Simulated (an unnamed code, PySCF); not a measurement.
Pulling on the Al1–Cl2 bond in AlCl (multiplicity 1 held). Energies count from the point at 2.160 Å.


R- and RO- levels are restricted; in cc, def2 and unpolarised 6-31G sets they are followed outwards from rest. Unrestricted levels (U-) break spin symmetry where that is lower. Curves can end on different states.

Frozen-core correlation. Rows in 6-31G* carry no dispersion term and start afresh at each structure (6-31G* with six Cartesian d functions).

The values were computed with the unnamed code (Gaussian basis) for Hartree–Fock, density functionals and correlated methods; PySCF for 6-31G* rows.

Energies in kJ/mol.

| R (Å) | R-HF/6-31G* | U-PBE/cc-pV(T+d)Z | R-B3LYP/cc-pV(T+d)Z | U-CCSD(T)/cc-pV(T+d)Z |
|---|---|---|---|---|
| 1.728 | 231 | 217 | 216 | 217 |
| 1.944 | 40 | 38 | 37 | 35 |
| 2.160 | 0 | 0 | 0 | 0 |
| 2.376 | 21 | 19 | 20 | 24 |
| 2.592 | 64 | 60 | 60 | 70 |
| 2.916 | 136 | 130 | 130 | 148 |
| 3.240 | 202 | 195 | 195 | 221 |
| 3.780 | [?] | 279 | 281 | 318 |
| 4.320 | 355 | 336 | 341 | 389 |
| 4.968 | 412 | 373 | 389 | 457 |
| 5.832 | [?] | 395 | 426 | 486 |
| 6.913 | 507 | 406 | 450 | 489 |
| 8.641 | 549 | 414 | 468 | 489 |

Problem. What belongs in the gaps?

Solution. 
- 3.780, R-HF/6-31G*: 290
- 5.832, R-HF/6-31G*: 465

Doubts at one or more of the structures used: a restricted determinant that unrestricted orbitals would lower (R-HF/6-31G*, R-B3LYP/cc-pV(T+d)Z); a spin-contaminated determinant (U-PBE/cc-pV(T+d)Z, U-CCSD(T)/cc-pV(T+d)Z); T1 above 0.05 (U-CCSD(T)/cc-pV(T+d)Z); the program's own flag: other amplitudes (U-CCSD(T)/cc-pV(T+d)Z).

The unnamed code is a program for electronic structure.
